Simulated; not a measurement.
The same path of AlClH2 (4 atoms, charge 0, multiplicity 1) was run 3 times with different band settings. Lost on the way: Al1–Cl2, Al1–H3. Made: Cl2–H3.

Computed with an electronic-structure code, RKS revPBE-D4/def2-SVP.

Relaxed end points:

```xyz
4
Properties=species:S:1:pos:R:3
Al 0.458 0.000 0.118
Cl 0.822 0.000 2.214
H 1.726 0.000 -0.845
H -1.060 0.000 -0.362
```

```xyz
4
Properties=species:S:1:pos:R:3
Al 0.074 0.000 -0.917
Cl 1.503 0.000 1.822
H 1.846 0.000 0.526
H -1.476 0.000 -0.307
```

Common settings: movable images 5; climbing image yes; spring 5.0 eV/Å²; optimiser quadratic models (default); start path through a guess of the saddle point; end points relaxed.

| run | force threshold | iteration limit |
| --- | --- | --- |
| 1 | 0.05 eV/Å | 60 |
| 2 | 0.05 eV/Å | 10 |
| 3 | 0.5 eV/Å | 60 |

Task: What does each run give, and how far can it be trusted?

Result: Run 1: converged after 8 iterations, highest image 2.768 eV above the first end. A vibrational analysis at the climbing image gives one clearly imaginary mode, 636i cm⁻¹: a first-order saddle point.
Run 2: converged after 8 iterations, highest image 2.768 eV above the first end. Another band between the same ends (5 images) ends at a top of the same energy, where a vibrational analysis finds 1 clearly imaginary mode.
Run 3: converged after 4 iterations, highest image 2.750 eV above the first end. The threshold of 0.5 eV/Å is loose, so the images may lie well off the minimum-energy path. The order of the stationary point at the top wasn't checked.
The orbitals stay closed-shell, which can raise the energy where a bond breaks towards radicals; this wasn't checked here.

Wall time of the runs: revPBE-D4/def2-SVP relaxation (2 runs, 4 atoms), 5.7 to 6.5 s each; revPBE-D4/def2-SVP vibrational analysis, 9.4 s; revPBE-D4/def2-SVP path search (3 runs, 4 atoms), 21 to 36 s each. They ran on one thread of Arm Neoverse V1. Launch command: `dft run input.yaml --threads 1 --pin off --max-ram 2048MiB --backend cpu --events-out ev --progress --plain --runs-dir out`. The times give a sense of scale, and aren't a controlled comparison. The hosts were shared, and the program was a development build.
